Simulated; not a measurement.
C₂H₂Cl₄ (`ClCC(Cl)(Cl)Cl`). The species carries charge 0 and has multiplicity 1. The structure was optimised at the PBE0-D4/def2-TZVP level.

```xyz
8

Cl   -1.348    1.326    1.064
C    -0.810    0.010    0.024
C     0.705   -0.091   -0.085
Cl    1.391    1.376   -0.785
Cl    1.030   -1.465   -1.166
Cl    1.436   -0.404    1.489
H    -1.187   -0.926    0.432
H    -1.215    0.173   -0.973
```

**Question.** What is the dipole moment at B3LYP/def2-TZVPP? (Best estimate.)

**Answer.** The program gave: 1.38 D, with components (-0.87, -0.85, -0.65) D in this frame, pointing from negative to positive charge.

**Question.** And with PBE, r2SCAN, ωB97M-V? (Best estimate.)

**Answer.** Computed: PBE 1.33 D, r2SCAN 1.42 D, ωB97M-V 1.38 D.

**Question.** Give the Mulliken charges with B3LYP, ωB97M-V, r2SCAN in def2-TZVPP. (An estimate is asked.)

**Answer.** Computed: 
| atom | B3LYP | ωB97M-V | r2SCAN |
| --- | --- | --- | --- |
| Cl1 | -0.12 | -0.08 | -0.13 |
| C2 | -0.12 | -0.20 | -0.04 |
| C3 | 0.16 | 0.02 | 0.21 |
| Cl4 | -0.06 | -0.02 | -0.07 |
| Cl5 | -0.07 | -0.03 | -0.09 |
| Cl6 | -0.06 | -0.02 | -0.07 |
| H7 | 0.14 | 0.16 | 0.10 |
| H8 | 0.14 | 0.16 | 0.10 |

B3LYP here is the variant with VWN-RPA as its local correlation; programs differ in this.

Wall-clock times of runs on this molecule (8 atoms): PBE0-D4/def2-TZVPP single point, 5 s; B97M-V/def2-TZVPP single point, 13 s; wB97M-V/def2-TZVPP single point, 17 s; PBE0-D4/def2-TZVP relaxation, 43 s; PBE0-D4/def2-TZVP vibrational analysis, 3.3 min. They ran on 4 threads of Arm Neoverse V1. The hosts were shared with other jobs. The program was a development build.
